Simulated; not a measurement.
hcp Ti was calculated with PBE (PAW).

Settings: plane-wave cutoff 500 eV, 18×12×1 k mesh (along the axes of the cell as run), Fermi–Dirac smearing 0.1 eV, scalar-relativistic PAW data made under PBE.

Problem. Give the computed surface energy of the (10-10) face and work function of the (10-10) face.

Solution. 
- surface energy of the (10-10) face: 2.03 J/m²
- work function of the (10-10) face: 3.88 eV

The slab of 10 atoms is relaxed and unreconstructed.

Cost on a shared machine: about 11 core-minutes (a rough figure).
